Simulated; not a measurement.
A run for the program: R-CCSD(T)/aug-cc-pV(D+d)Z on Si2H6 (SMILES [SiH3][SiH3]) with ghost functions, monomers drawn apart or pushed together. Files ending in .json are basis or fitting sets from the Basis Set Exchange.

Input:
```yaml
crystal:
  periodic: [false, false, false]
  atoms:
    - {symbol: Si, position_ang: [0.44417689, -1.25603919, 3.94887012]}
    - {symbol: Si, position_ang: [-0.20701122, 0.89994574, 4.60519335]}
    - {symbol: H, position_ang: [1.69397306, -1.19575994, 3.15745603]}
    - {symbol: H, position_ang: [-0.62359663, -1.89177882, 3.14415398]}
    - {symbol: H, position_ang: [0.68136661, -2.06919363, 5.16671603]}
    - {symbol: H, position_ang: [-1.45737477, 0.85779989, 5.40020273]}
    - {symbol: H, position_ang: [-0.46346501, 1.76496646, 3.42040580]}
    - {symbol: H, position_ang: [0.85415037, 1.55349314, 5.40776522]}
basis:
  gaussian:
    orbitals: aug-cc-pV_D+d_Z.json
    ghost_atoms:
      - {symbol: Cl, position_ang: [-0.08021070, 0.57078754, 0.20848289]}
      - {symbol: H, position_ang: [-0.29665679, 1.26334517, 1.27030651]}
magnetization: {spin_polarized: false}
correlation: {method: ccsd_t, electrons: outside_noble_gas}
scf: {lower_state_search: off}
```

**Question.** What total energy does the run end on?

**Answer.** -581.6373 hartree (reference determinant -581.3528, T1 diagnostic 0.013).

**Question.** How many basis functions does it have, and what does it roughly cost on one machine?

**Answer.** 159 functions; roughly 26 core-seconds.
